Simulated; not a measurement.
A nudged elastic band was laid between two geometries of H2O + H4Si (8 atoms, charge 0, multiplicity 1).

Theory: RKS PBE-D4/def2-SVP.

```
movable images  : 5
climbing image  : yes
spring          : 5.0 eV/Å²
optimiser       : quadratic models (default)
start path      : through a guess of the saddle point
force threshold : 0.03 eV/Å
iteration limit : 60
end points      : relaxed
```

Initial state:

```xyz
8
Properties=species:S:1:pos:R:3
Si 0.355 0.042 -0.126
H 0.381 -0.090 1.372
H 1.787 0.001 -0.599
H -0.252 1.342 -0.552
H -0.353 -1.133 -0.740
O -2.480 0.055 0.897
H -2.558 -0.898 0.700
H -2.144 0.052 1.812
```

Final state:

```xyz
8
Properties=species:S:1:pos:R:3
Si -0.245 -0.043 -0.788
H -1.027 0.343 3.398
H 1.063 -0.526 -0.210
H -0.158 1.424 -1.084
H -0.493 -0.803 -2.068
O -1.525 -0.210 0.299
H -1.719 -1.122 0.577
H -1.158 0.308 2.639
```

Question: Which bonds break or form, and what moves?

Answer: Bonds broken: Si1–H2, O6–H8. Bonds formed: Si1–O6, H2–H8. H2O + H4Si becomes H2 + H4OSi.

Question: What energy profile does the band end with?

Answer: The run converged. The highest image is number 2 of 0 to 6, 1.39 eV above the first end and 1.81 eV above the last; the last end lies 0.42 eV below the first. Neighbouring images differ by up to 1.3 eV, so the band resolves the path poorly. A vibrational analysis at the climbing image gives one clearly imaginary mode, 1113i cm⁻¹: a first-order saddle point. The orbitals stay closed-shell, which can raise the energy where a bond breaks towards radicals; this wasn't checked here.

```tsv
image	path coordinate (Å)	energy (eV)	Si1–H2 (Å)	O6–H8 (Å)	Si1–O6 (Å)
0	0.00	0.00	1.50	0.98	3.01
1	1.30	0.24	1.51	0.98	2.90
2	2.60	1.39	1.78	1.14	1.93
3	3.44	0.05	2.36	1.79	1.72
4	4.29	-0.38	3.16	2.31	1.69
5	5.13	-0.42	3.82	2.42	1.69
6	5.97	-0.42	4.28	2.42	1.69
```

Question: What is the geometry of the highest image?

Answer: 
```xyz
8
Properties=species:S:1:pos:R:3
Si -0.218 0.079 -0.138
H -0.166 0.670 1.535
H 1.081 -0.633 0.141
H -0.060 1.475 -0.668
H -0.761 -0.701 -1.332
O -1.864 -0.341 0.787
H -2.100 -1.292 0.863
H -1.173 0.114 1.575
```

The run took 2.2 min on 1 thread of Arm Neoverse V2, on a shared host, peak memory 0.1 GiB.
